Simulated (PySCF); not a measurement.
One of the candidates below gave these computed data.

All candidates are C3H5F.

* Polarisability: 38.9 au [CAM-B3LYP/def2-SVPD]
* Dipole: 1.81 D [CAM-B3LYP/def2-SVPD]
* 1H NMR: chemical shifts (computed TMS as zero) by class: 5.98 (1 H), 5.89 (1 H), 5.61 (1 H), 5.31 (2 H) ppm [GIAO PBE0/pcSseg-1]
* XPS: C1s 290.4, C1s 290.9, C1s 293.3, F1s 692.6 eV [ΔSCF SCAN, pcX-2 on the ionised atom, pcseg-1 elsewhere, spin-free X2C]
* Rotational structure: rotational constants A, B, C: 17.720, 5.969, 4.596 GHz [GFN2-xTB]
* 13C NMR: chemical shifts (computed TMS as zero) by class: 141.9 (1 C), 119.3 (1 C), 86.7 (1 C) ppm [GIAO PBE0/pcSseg-1]

Electronic properties: PySCF, gas phase, density fitting. Levels stand in brackets. The structure is a single GFN2-xTB conformer in the gas phase; no vibrational or solvent corrections. NMR classes are plain means over equivalent atoms (diastereotopic ones count apart unless rotation or inversion swaps them), as if these changed places fast.

Problem. Which candidate is it?
A. `C=CCF`
B. `C/C=C/F`
C. `C=C(C)F`

Solution. A. It is `C=CCF`. Numbering: `[CH2:1]=[CH:2][CH2:3][F:4]`. Its formula, C3H5F, gives 1 degree of unsaturation: 0 rings and 1 π bond in the structure found. 3 carbons fall into 3 classes; from least to most shielded: alkene CH carbon [C2] (141.9 ppm), terminal =CH2 carbon [C1] (119.3 ppm), sp3 C–F carbon [C3] (86.7 ppm). Hydrogen classes from least to most shielded: 1 H on an alkene CH carbon, C2 (5.98 ppm), 1 H on a terminal =CH2 carbon, C1 (5.89 ppm), 1 H on a terminal =CH2 carbon, C1 (5.61 ppm), 2 H on an sp3 C–F carbon, C3 (5.31 ppm). The core levels belong to: C1s 290.4 eV, terminal =CH2 carbon [C1]; C1s 290.9 eV, alkene CH carbon [C2]; C1s 293.3 eV, sp3 C–F carbon [C3]; F1s 692.6 eV, alkyl fluorine [F4]. The optimised geometry has point group Cs and is an asymmetric top.

The others, at the same levels:
- `C/C=C/F` fails: its computed 13C shifts are 158.8 (1 C), 113.3 (1 C), 13.6 (1 C) ppm, core binding energies are C1s 290.7, C1s 291.2, C1s 292.6, F1s 692.8 eV and 1H shifts are 6.83 (1 H), 5.62 (1 H), 1.70 (3 H) ppm.
- `C=C(C)F` fails: its computed 13C shifts are 175.0 (1 C), 95.5 (1 C), 21.0 (1 C) ppm, core binding energies are C1s 290.3, C1s 291.4, C1s 293.0, F1s 692.8 eV and 1H shifts are 4.75 (1 H), 4.41 (1 H), 2.00 (3 H) ppm.

Each candidate is one conformer, not necessarily the lowest. The conformers computed, where there is a choice (atom-mapped SMILES and torsion angles):
- `[CH2:1]=[CH:2][CH2:3][F:4]`: C1–C2–C3–F4 0°

Cost: 7 timed runs behind this (inputs of 9 atoms) took 4.9 to 22 s of wall time each (median 7.9 s), on one thread (processor not recorded). Among them: TDDFT CAM-B3LYP/def2-SVPD, 6.6 s; PBE0/pcSseg-1 NMR shielding (3 runs), 4.9 to 7.9 s each. The times give a sense of scale, and aren't a controlled comparison.
